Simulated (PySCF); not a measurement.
Species: allylamine, C3H7N.
SMILES with atom numbers: `[CH2:1]=[CH:2][CH2:3][NH2:4]` (hydrogens: H5, H6 on C1; H7 on C2; H8, H9 on C3; H10, H11 on N4)

The same species was optimised twice, with GFN2-xTB and with PBE0-D3(BJ)/def2-SVP (PySCF), and the same property calculations (PySCF, gas phase) were run on both structures.

```tsv
coordinate	GFN2-xTB	PBE0-D3(BJ)/def2-SVP	change
C1–H5 (Å)	1.079	1.095	+0.016
C1–H6 (Å)	1.077	1.093	+0.016
C2–H7 (Å)	1.081	1.097	+0.016
C1=C2 (Å)	1.319	1.333	+0.014
C3–H8 (Å)	1.097	1.106	+0.009
C3–H9 (Å)	1.103	1.111	+0.008
C3–N4 (Å)	1.458	1.450	-0.008
N4–H10 (Å)	1.015	1.018	+0.003
N4–H11 (Å)	1.014	1.017	+0.003
C2–C3 (Å)	1.498	1.497	-0.001
H8–C3–H9 (°)	107.9	106.0	-1.9
N4–C3–H9 (°)	113.7	115.3	+1.6
C1–C2–H7 (°)	121.2	120.1	-1.1
H10–N4–H11 (°)	107.9	106.8	-1.1
C2–C3–N4 (°)	109.6	110.6	+1.0
H5–C1–H6 (°)	116.1	117.0	+0.9
C2–C3–H9 (°)	109.6	108.9	-0.7
C2–C3–H8 (°)	108.9	108.2	-0.7
C1–C2–C3–N4 (°)	133	128	-5
```

Rotational constants: A = 26690, B = 4277, C = 4098 MHz (GFN2-xTB) against A = 25981, B = 4237, C = 4104 MHz (PBE0-D3(BJ)/def2-SVP). Point groups within 0.08 Å: C1 and C1. Atoms that the bonding makes alike are paired by their places after alignment.

On the GFN2-xTB structure: HOMO (eV) -6.82 [PBE0/pcSseg-1]; LUMO (eV) 0.35 [PBE0/pcSseg-1]; dipole (D) 1.35 [PBE0/pcSseg-1]; GIAO shielding of C1 (ppm) 66.2 [PBE0/pcSseg-1]; GIAO shielding of C2 (ppm) 36.5 [PBE0/pcSseg-1]; GIAO shielding of C3 (ppm) 133.6 [PBE0/pcSseg-1]; GIAO shielding of N4 (ppm) 230.4 [PBE0/pcSseg-1].

Question: What do these properties become on the PBE0-D3(BJ)/def2-SVP structure?

Answer: 
```
                                    property          level  on GFN2-xTB  on PBE0-D3(BJ)/def2-SVP  change
                                   HOMO (eV)  PBE0/pcSseg-1        -6.82                    -6.87   -0.05
                                   LUMO (eV)  PBE0/pcSseg-1         0.35                     0.29   -0.06
                                  dipole (D)  PBE0/pcSseg-1         1.35                     1.37   +0.02
energy, GFN2-xTB geometry as zero (kcal/mol)  PBE0/pcSseg-1          0.0                     -0.4    -0.4
                  GIAO shielding of C1 (ppm)  PBE0/pcSseg-1         66.2                     62.7    -3.5
                  GIAO shielding of C2 (ppm)  PBE0/pcSseg-1         36.5                     33.5    -3.0
                  GIAO shielding of C3 (ppm)  PBE0/pcSseg-1        133.6                    133.2    -0.4
                  GIAO shielding of N4 (ppm)  PBE0/pcSseg-1        230.4                    230.0    -0.4
```

The heavy atoms differ by 0.023 Å rms after alignment (one structure mirrored). Among all bonds C1–H5, C1–H6 and C2–H7 change most and about equally (+0.016 Å). Changes are differences of the printed values. Neither structure is proved a minimum here.

Conformer computed: `[CH2:1]=[CH:2][CH2:3][NH2:4]`: C1–C2–C3–N4 128°, H–N4–C3–C2 -68°, H–N4–C3–C2 174°.

Wall time of the runs with 11 atoms in the input: PBE0/pcSseg-1 NMR shielding (2 runs), 5.4 to 8.5 s each; PBE0-D3(BJ)/def2-SVP geometry optimisation, 24 s. They ran on one thread of Arm Neoverse V1 (where recorded). The times give a sense of scale, and aren't a controlled comparison. Some hosts were shared with other jobs, which can slow a run.
